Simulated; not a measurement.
Job for the program: R-PBE0/def2-TZVPPD on H2O (SMILES O) with ghost functions, monomers drawn apart or pushed together. Files ending in .json are basis or fitting sets from the Basis Set Exchange.

Input:
```yaml
crystal:
  periodic: [false, false, false]
  atoms:
    - {symbol: O, position_ang: [-0.43336645, 0.81284116, 4.18522868]}
    - {symbol: H, position_ang: [-0.05967329, 0.25748446, 4.87841427]}
    - {symbol: H, position_ang: [-1.33812609, 0.99832568, 4.46014758]}
basis:
  gaussian:
    orbitals: def2-TZVPPD.json
    ghost_atoms:
      - {symbol: O, position_ang: [-0.44824870, -0.98185870, 1.02826451]}
      - {symbol: Ga, position_ang: [0.38575375, -0.38299469, -0.43807130]}
      - {symbol: H, position_ang: [-0.36309947, -0.40264646, 1.80230784]}
      - {symbol: H, position_ang: [0.24030760, -1.32181315, -1.67653740]}
      - {symbol: H, position_ang: [1.16036568, 0.97718944, -0.36172285]}
hamiltonian:
  xc: {name: PBE0}
scf: {lower_state_search: off}
```

The head of its log:

```
WARN dft: RAYON_NUM_THREADS=1 ignored (pool sized by the plan → 1); use --threads N
Functional definition: PBE0
these checks for a lower state are left out or cut short: stability, starts, cluster_reference, orbital_swaps, neighbouring_geometries, increment
integrals: 0.12 GiB planned
1010 factors; their error is unknown
mean field: 0.92 GiB planned
mean field evaluation 1: about -2074.4749 eV, gradient 5.0e1 eV
mean field evaluation 2: about -2067.1908 eV, gradient 8.1e1 eV
```

### Question
Predict the final total energy.

### Answer
-76.3833 hartree.
